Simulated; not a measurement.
Input file:

```yaml
crystal:
  periodic: [false, false, false]
  atoms:
    - {symbol: B, position_ang: [0.000000, 0.000000, 1.253546]}
    - {symbol: N, position_ang: [0.000000, 0.000000, -0.130454]}
    - {symbol: H, position_ang: [0.000000, 0.000000, -1.123093]}
basis:
  gaussian: {orbitals: 6-31G}
magnetization: {spin_polarized: false, initial_magnetization: 1}
correlation: {active_space: {window: {electrons: 9, orbitals: 7}, fixed_orbitals: true}}
accuracy: high
output: {forces: true}
```

```sh
$ dft run in.yaml --threads 1 --pin off --events-out ev --progress --plain --max-ram 2393MiB
```

Output:

```
465 factors; integrals over basis functions are off by at most 2.5e-9 eV
mean field evaluation 1: about -2161.6521 eV, gradient 3.5e1 eV
mean field evaluation 2: about -2161.6544 eV, gradient 3.5e1 eV
mean field evaluation 4: about -2164.9386 eV, gradient 1.4e1 eV
mean field evaluation 8: about -2165.6322 eV, gradient 3.2e-1 eV
mean field evaluation 16: about -2165.6327 eV, gradient 1.3e-8 eV
mean field -2165.63273839 eV, -79.5855352171 hartree, gradient 1.3e-8 eV, S^2 0.750000; 4 other end points of the search recorded, 0 dependent functions left out
reference -2165.63273839 eV, -79.5855352171 hartree; 7, 6 occupied and 13, 14 virtual orbitals, 465 factors
state -2167.04896864 eV, -79.6375807189 hartree
the calculation of the forces begins
mean field evaluation 32: about -2165.6327 eV, gradient 1.3e-8 eV
Total energy: -2167.04896864 eV, -79.6375807189 hartree
Atom 0 at     0.000000     0.000000     1.253546 Å, force     0.000000     0.000000    -7.337526 eV/Å
Atom 1 at     0.000000     0.000000    -0.130454 Å, force    -0.000000    -0.000000     6.925696 eV/Å
Atom 2 at     0.000000     0.000000    -1.123093 Å, force     0.000000     0.000000     0.411830 eV/Å
Dipole moment:     0.000000     0.000000    -0.097902 e Å
```

Forces (eV/Å):
```
B    0.000  0.000 -7.338
N    0.000  0.000  6.926
H    0.000  0.000  0.412
```

Ran on 1 thread of Arm Neoverse V2, shared host: 0.27 s wall, 0.15 GiB peak host memory.
